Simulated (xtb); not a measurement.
C$_{2}$H$_{6}$O, charge -1, doublet, at the geometry of the source list (a state made from the parent by changing its charge; the spin is typed, not shown lowest); GFN2-xTB (xtb).

The xtb input:
```
$ xtb mol.xyz --gfn 2 --chrg -1 --uhf 1 --json

# file mol.xyz
9

C      1.16640000     0.05490000    -0.08030000
O     -0.03540000     0.25290000    -0.77830000
C     -1.17010000    -0.02840000    -0.00110000
H      1.26910000    -0.98730000     0.24800000
H      1.22750000     0.70680000     0.80050000
H      1.97150000     0.29950000    -0.76960000
H     -1.17600000    -1.07450000     0.33100000
H     -2.03540000     0.15660000    -0.63370000
H     -1.21760000     0.61960000     0.88340000
```

Question: Predict the main parts of the log of this xtb run.

Answer: 
```
   ID    Z sym.   atoms
    1    6 C      1, 3
    2    8 O      2
    3    1 H      4-9

           -------------------------------------------------
          |                Calculation Setup                |
           -------------------------------------------------

           -------------------------------------------------
          |                 G F N 2 - x T B                 |
           -------------------------------------------------

          ...................................................
          :                      SETUP                      :
          :.................................................:
          :  # basis functions                  18          :
          :  # atomic orbitals                  18          :
          :  # shells                           12          :
          :  # electrons                        21          :
          :  max. iterations                   250          :
          :  Hamiltonian                  GFN2-xTB          :
          :  restarted?                      false          :
          :  GBSA solvation                  false          :
          :  PC potential                    false          :
          :  electronic temp.          300.0000000     K    :
          :  accuracy                    1.0000000          :
          :  -> integral cutoff          0.2500000E+02      :
          :  -> integral neglect         0.1000000E-07      :
          :  -> SCF convergence          0.1000000E-05 Eh   :
          :  -> wf. convergence          0.1000000E-03 e    :
          :  Broyden damping             0.4000000          :
          :  net charge                         -1          :
          :  unpaired electrons                  1          :
          ...................................................

 iter      E             dE          RMSdq      gap      omega  full diag
   1    -11.2533157 -0.112533E+02  0.523E+00    1.18       0.0  T
   2    -11.3135863 -0.602706E-01  0.235E+00    0.98       1.0  T
   3    -11.3139283 -0.341972E-03  0.104E+00    0.87       1.0  T
   4    -11.3139793 -0.509513E-04  0.761E-02    0.82       1.0  T
   5    -11.3139822 -0.291150E-05  0.262E-02    0.83       1.3  T
   6    -11.3139825 -0.284065E-06  0.719E-03    0.83       4.6  T
   7    -11.3139826 -0.146023E-06  0.236E-03    0.83      14.1  T
   8    -11.3139826 -0.135043E-07  0.483E-04    0.83      69.0  T
   9    -11.3139826 -0.507695E-09  0.252E-04    0.83     132.3  T

[...]
         :: total energy             -11.200511103914 Eh    ::
[...]
     3   6 C        3.658     0.044    20.122     6.438
     4   1 H        0.924    -0.091     5.248     3.583
     5   1 H        0.924    -0.091     5.248     3.582
     6   1 H        0.925    -0.078     4.860     3.447
     7   1 H        0.924    -0.091     5.249     3.583
     8   1 H        0.925    -0.078     4.860     3.448
     9   1 H        0.924    -0.091     5.247     3.582

 Mol. C6AA /au·bohr⁶  :        751.116729
 Mol. C8AA /au·bohr⁸  :      13762.708003
 Mol. α(0) /au        :         40.768122

Wiberg/Mayer (AO) data.
largest (>0.10) Wiberg bond orders for each atom

 ---------------------------------------------------------------------------
     #   Z sym  total        # sym  WBO       # sym  WBO       # sym  WBO
 ---------------------------------------------------------------------------
     1   6 C    3.883 --     6 H    0.976     5 H    0.956     4 H    0.956
                             2 O    0.817     3 C    0.166
     2   8 O    1.762 --     3 C    0.817     1 C    0.817
     3   6 C    3.883 --     8 H    0.976     9 H    0.956     7 H    0.956
                             2 O    0.817     1 C    0.166
     4   1 H    0.992 --     1 C    0.956
     5   1 H    0.992 --     1 C    0.956
     6   1 H    0.994 --     1 C    0.976
     7   1 H    0.992 --     3 C    0.956
     8   1 H    0.994 --     3 C    0.976
     9   1 H    0.992 --     3 C    0.956
 ---------------------------------------------------------------------------

Topologies differ in total number of bonds
Writing topology from bond orders to xtbtopo.mol

molecular dipole:
                 x           y           z       tot (Debye)
 q only:        0.029      -0.210       0.648
   full:        0.041      -0.296       0.910       2.434
molecular quadrupole (traceless):
                xx          xy          yy          xz          yz          zz
 q only:       -2.184      -0.124       1.755       0.071       0.487       0.429
  q+dip:       -3.569      -0.202       2.782       0.122       0.734       0.786
   full:       -2.267      -0.132       2.116       0.056       0.720       0.151

           -------------------------------------------------
          | TOTAL ENERGY              -11.200511103914 Eh   |
          | GRADIENT NORM               0.492886896771 Eh/α |
          | HOMO-LUMO GAP               0.827055107477 eV   |
           -------------------------------------------------

normal termination of xtb
```
